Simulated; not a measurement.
Input file:

```yaml
crystal:
  periodic: [false, false, false]
  atoms:
    - {symbol: O, position_ang: [0.000000, 0.000000, 0.000000]}
    - {symbol: H, position_ang: [0.000000, 0.000000, 1.165000]}
basis:
  gaussian: {orbitals: cc-pVDZ}
magnetization: {spin_polarized: false, initial_magnetization: 1}
correlation: {method: ccsd, electrons: valence}
output: {forces: true}
```

```sh
$ dft run in.yaml --threads 1 --pin off --events-out ev --progress --plain --max-ram 2393MiB
```

(1) Roughly how long does this take on 1 thread of Arm Neoverse V1, shared host, and how much host memory?

```
175 factors; integrals over basis functions are off by at most 9.6e-4 eV
mean field evaluation 1: about -2050.1867 eV, gradient 1.3e1 eV
mean field evaluation 2: about -2050.1867 eV, gradient 1.3e1 eV
mean field evaluation 4: about -2050.6707 eV, gradient 1.4e0 eV
mean field evaluation 8: about -2050.6790 eV, gradient 3.3e-5 eV
mean field evaluation 16: about -2050.6784 eV, gradient 3.4e-1 eV
mean field evaluation 32: about -2050.6790 eV, gradient 2.4e-3 eV
mean field -2050.67900487 eV, -75.3610634287 hartree, gradient 1.1e-6 eV, S^2 0.750000; 2 other end points of the search recorded, 0 dependent functions left out
1 core orbitals not correlated: weight in the atoms' cores, before any rotation towards them, 1.000 or more for the frozen orbitals, at most 0.000 for the correlated occupied ones
reference -2050.67900487 eV, -75.3610634287 hartree; 4, 3 occupied and 14, 15 virtual orbitals, 175 factors
second order -4.26869654 eV of doubles, -0.07503701 eV of singles
cycle   1  -4.64051289 eV  change   -3.0e-1 eV  update   3.7e-2
cycle   2  -4.76871770 eV  change   -1.3e-1 eV  update   1.5e-2
cycle   3  -4.78475741 eV  change   -1.6e-2 eV  update   5.7e-3
cycle   4  -4.78485724 eV  change   -1.0e-4 eV  update   2.6e-3
cycle   5  -4.78576361 eV  change   -9.1e-4 eV  update   1.2e-3
cycle   6  -4.78616772 eV  change   -4.0e-4 eV  update   4.8e-4
cycle   7  -4.78624494 eV  change   -7.7e-5 eV  update   2.1e-4
cycle   8  -4.78627900 eV  change   -3.4e-5 eV  update   6.2e-5
cycle   9  -4.78628324 eV  change   -4.2e-6 eV  update   1.5e-5
cycle  10  -4.78628498 eV  change   -1.7e-6 eV  update   4.2e-6
cycle  11  -4.78628413 eV  change    8.5e-7 eV  update   9.9e-7
the calculation of the forces begins
Total energy: -2055.46528899 eV, -75.5369561261 hartree
Atom 0 at     0.000000     0.000000     0.000000 Å, force    -0.000000     0.000000     4.851850 eV/Å
Atom 1 at     0.000000     0.000000     1.165000 Å, force     0.000000     0.000000    -4.851850 eV/Å
Dipole moment:     0.000000    -0.000000     0.355791 e Å
```

Forces (eV/Å):
```
O    0.000  0.000  4.852
H    0.000  0.000 -4.852
```

## Answers

(1) 0.27 s wall and 0.15 GiB.
